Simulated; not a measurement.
# C6H12 (SMILES CCC=C(C)C): HF/STO-3G

Aim: the vertical singlet–triplet gap of C6H12 at HF/STO-3G, from 2 runs. 

The results are computed with an electronic-structure code.

30 further runs of the same task are left out: 30 set aside as unsound or not needed. Runs told in other sessions of the task aren't counted.

### Step 1. The system as given

The species is C6H12 (18 atoms), meant as a singlet with charge 0. As SMILES, `CCC=C(C)C`. The coordinates come from a PBE0-D4/def2-TZVP relaxation. This is one conformer, not always the lowest.

Some bond lengths: C1–C2 1.525 Å, C2–C3 1.493 Å, C3–C4 1.334 Å, C4–C5 1.498 Å, C4–C6 1.496 Å, C1–H7 1.093 Å, C1–H8 1.093 Å, C1–H9 1.093 Å, C2–H10 1.092 Å, C2–H11 1.097 Å, C3–H12 1.090 Å, C5–H13 1.096 Å, C5–H14 1.091 Å, C5–H15 1.096 Å, C6–H16 1.095 Å, C6–H17 1.095 Å. Some angles: C1–C2–C3 112.2°, C2–C3–C4 128.5°, C3–C4–C5 120.8°, C3–C4–C6 124.8°, C5–C4–C6 114.4°, C1–C2–H10 109.6°, C1–C2–H11 108.8°, C3–C2–H10 111.1°, C3–C2–H11 108.9°, C2–C1–H7 111.0°.

### Step 2. A single-point energy at HF/STO-3G

run.yaml reads:

```yaml
basis:
  gaussian: {orbitals: STO-3G}
crystal:
  periodic: [false, false, false]
  atoms:
    - symbol: C
      position_ang: [-2.230750, -1.211070, -0.510360]
    - symbol: C
      position_ang: [-0.864800, -1.348630, 0.154700]
    - symbol: C
      position_ang: [-0.334910, -0.036660, 0.630310]
    - symbol: C
      position_ang: [0.760260, 0.610360, 0.229960]
    - symbol: C
      position_ang: [1.125490, 1.937900, 0.818880]
    - symbol: C
      position_ang: [1.715500, 0.110790, -0.807700]
    - symbol: H
      position_ang: [-2.951700, -0.745670, 0.167130]
    - symbol: H
      position_ang: [-2.629270, -2.185060, -0.804680]
    - symbol: H
      position_ang: [-2.166670, -0.584650, -1.403210]
    - symbol: H
      position_ang: [-0.167480, -1.828180, -0.535470]
    - symbol: H
      position_ang: [-0.956770, -2.025990, 1.012780]
    - symbol: H
      position_ang: [-0.945600, 0.450220, 1.390780]
    - symbol: H
      position_ang: [2.114190, 1.898920, 1.289650]
    - symbol: H
      position_ang: [0.402210, 2.260280, 1.569290]
    - symbol: H
      position_ang: [1.181860, 2.708720, 0.042260]
    - symbol: H
      position_ang: [2.717360, -0.008110, -0.380790]
    - symbol: H
      position_ang: [1.810730, 0.839260, -1.620120]
    - symbol: H
      position_ang: [1.420330, -0.842400, -1.243430]
hamiltonian: {xc: hf}
accuracy: high
output: {orbitals: {seedname: orbitals}}
```

On the command line:

```
$ dft run run.yaml --threads 1 --pin off --max-ram 3480MiB --events-out events.jsonl --progress --plain --runs-dir runs
```

Output:

```text
Warning: RAYON_NUM_THREADS=1 ignored (pool sized by the plan → 1); use --threads N
Functional definition: HF
  name "HF"
  exchange = exact_x
  correlation = 0
945 factors; integrals over basis functions are off by at most 3.9e-9 eV
mean field evaluation 1: about -6295.4010 eV, gradient 1.6e1 eV
mean field evaluation 2: about -6295.7698 eV, gradient 1.6e1 eV
mean field evaluation 4: about -6296.8368 eV, gradient 1.1e0 eV
mean field evaluation 8: about -6296.8398 eV, gradient 2.5e-6 eV
mean field -6296.83983130 eV, -231.4045956490 hartree, gradient 6.2e-8 eV, S^2 0.000000; 0 other end points of the search recorded, 0 dependent functions left out
reference -6296.83983130 eV, -231.4045956490 hartree; 24, 24 occupied and 18, 18 virtual orbitals, 945 factors
Total energy: -6296.83983130 eV, -231.4045956490 hartree
```

Wall time 0.78 s (1 thread of Arm Neoverse V1, shared host); peak memory 0.092 GiB.

### Step 3. The triplet at the same level

molecule.yaml reads:

```yaml
crystal:
  periodic: [false, false, false]
  atoms:
    - {symbol: C, position_ang: [-2.230750, -1.211070, -0.510360]}
    - {symbol: C, position_ang: [-0.864800, -1.348630, 0.154700]}
    - {symbol: C, position_ang: [-0.334910, -0.036660, 0.630310]}
    - {symbol: C, position_ang: [0.760260, 0.610360, 0.229960]}
    - {symbol: C, position_ang: [1.125490, 1.937900, 0.818880]}
    - {symbol: C, position_ang: [1.715500, 0.110790, -0.807700]}
    - {symbol: H, position_ang: [-2.951700, -0.745670, 0.167130]}
    - {symbol: H, position_ang: [-2.629270, -2.185060, -0.804680]}
    - {symbol: H, position_ang: [-2.166670, -0.584650, -1.403210]}
    - {symbol: H, position_ang: [-0.167480, -1.828180, -0.535470]}
    - {symbol: H, position_ang: [-0.956770, -2.025990, 1.012780]}
    - {symbol: H, position_ang: [-0.945600, 0.450220, 1.390780]}
    - {symbol: H, position_ang: [2.114190, 1.898920, 1.289650]}
    - {symbol: H, position_ang: [0.402210, 2.260280, 1.569290]}
    - {symbol: H, position_ang: [1.181860, 2.708720, 0.042260]}
    - {symbol: H, position_ang: [2.717360, -0.008110, -0.380790]}
    - {symbol: H, position_ang: [1.810730, 0.839260, -1.620120]}
    - {symbol: H, position_ang: [1.420330, -0.842400, -1.243430]}
basis:
  gaussian: {orbitals: STO-3G}
total_charge: 0
magnetization: {spin_polarized: true, initial_magnetization: 2}
hamiltonian: {xc: hf}
accuracy: high
output: {orbitals: {seedname: orbitals}}
```

On the command line:

```
$ dft run molecule.yaml --threads 1 --pin off --max-ram 3480MiB --events-out events.jsonl --progress --plain --runs-dir runs
```

Output:

```text
Warning: RAYON_NUM_THREADS=1 ignored (pool sized by the plan → 1); use --threads N
[... 4 set-up lines as earlier in the session ...]
945 factors; integrals over basis functions are off by at most 3.9e-9 eV
mean field evaluation 1: about -6290.9005 eV, gradient 1.3e1 eV
mean field evaluation 2: about -6291.2992 eV, gradient 1.3e1 eV
mean field evaluation 4: about -6293.2919 eV, gradient 1.3e0 eV
mean field evaluation 8: about -6293.3152 eV, gradient 2.1e-2 eV
mean field -6293.31516767 eV, -231.2750666498 hartree, gradient 2.2e-8 eV, S^2 2.023615; 0 other end points of the search recorded, 0 dependent functions left out
reference -6293.31516767 eV, -231.2750666498 hartree; 25, 23 occupied and 17, 19 virtual orbitals, 945 factors
Total energy: -6293.31516767 eV, -231.2750666498 hartree
```

Run time: 1 s. Hardware: 1 thread of Arm Neoverse V1, shared host; peak memory 0.12 GiB.

### Step 4. Results

Level: HF/STO-3G.

```
                                        quantity          value
                           singlet: total energy  -231.40460 Eh
                            singlet: HOMO energy       -7.52 eV
                            singlet: LUMO energy        8.75 eV
                          singlet: HOMO–LUMO gap       16.27 eV
                           triplet: total energy  -231.27507 Eh
     triplet: HOMO energy (highest over α and β)       -4.23 eV
      triplet: LUMO energy (lowest over α and β)        5.26 eV
                                   triplet: ⟨S²⟩          2.024
vertical energy of the triplet above the singlet       3.525 eV
```

What this shows: At this shape the triplet lies 3.52 eV (340 kJ/mol) above the singlet. In a minimal basis such a difference can be off by several eV, whatever the method.
